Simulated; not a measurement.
Species: C$_{2}$H$_{5}$NO, SMILES `CC(N)=O` (charge 0, multiplicity 1).

Q: Give a relaxed geometry from B3LYP-D3(BJ)/def2-TZVP run with an electronic-structure code.

A: One answer among several that fit: the end point of this relaxation (other conformers can exist; outside a Z-matrix the atoms follow the SMILES, hydrogens last).
Z-matrix (Å, degrees):
```
C
O 1 1.2149
N 1 1.3646 2 122.10
H 3 1.0037 1 122.35 2 -179.86
H 3 1.0058 4 119.06 1 -179.70
C 1 1.5165 2 123.05 3 179.93
H 6 1.0860 1 108.82 2 -0.12
H 6 1.0920 7 109.35 1 121.05
H 6 1.0920 7 109.34 8 117.94
```
